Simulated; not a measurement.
Input:

Input:
```yaml
crystal:
  periodic: [false, false, false]
  atoms:
    - {symbol: C, position_ang: [-0.00000000, -0.00000000, -0.63014053]}
    - {symbol: N, position_ang: [0.00000000, 0.00000000, 0.54012046]}
basis:
  gaussian:
    orbitals: def2-TZVPD
hamiltonian:
  xc: {name: PBE0}
total_charge: -1
output: {forces: true}
```

### Question
Which total energy does the run end on?

### Answer
-92.77579 Eh (PBE0/def2-TZVPD). The basis has 74 functions.
